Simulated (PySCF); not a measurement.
Gas-phase reaction: 2 t-C2H2Cl2 + C5H8 (cyclic) → 4 C2H3Cl + C

Method: PySCF energies plus ideal-gas RRHO corrections (1 bar). † marks an energy on the PBE0/def2-TZVP geometry and frequencies; other levels use their own. CCSD(T) freezes the core. 6-31G* has spherical d functions here. Open shells (unrestricted): C (multiplicity 3, electronic degeneracy 9); the rest are closed-shell singlets. Spin-orbit splitting is ignored; it lowers the true energy and changes the entropy of C. B3LYP is the form with VWN-RPA correlation. CCSD(T) isn't extrapolated to the basis-set limit. The harmonic model lacks anharmonicity and excited electronic states, which grow with temperature; levels with a mode under 35 cm⁻¹ are left out.

| level | ΔE electronic, kJ | ΔH°(298 K), kJ | ΔS°(298 K), J/K | ΔG°(1800 K), kJ |
|---|---|---|---|---|
| B3LYP/def2-TZVP† | 750 | 724 | 342 | 104 |
| CCSD(T)/def2-SVP† | 781 | 755 | 342 | 135 |
| HF/6-31G* | 585 | 557 | 344 | -69 |
| HF/def2-TZVP† | 562 | 536 | 342 | -84 |
| PBE0/def2-SVP† | 861 | 834 | 342 | 214 |
| r2SCAN/def2-TZVP† | 802 | 775 | 342 | 155 |
| ωB97X-V/def2-TZVP† | 811 | 784 | 342 | 164 |
ΔH° is lowest at HF/def2-TZVP† and highest at PBE0/def2-SVP†. No reference value is set beside these.
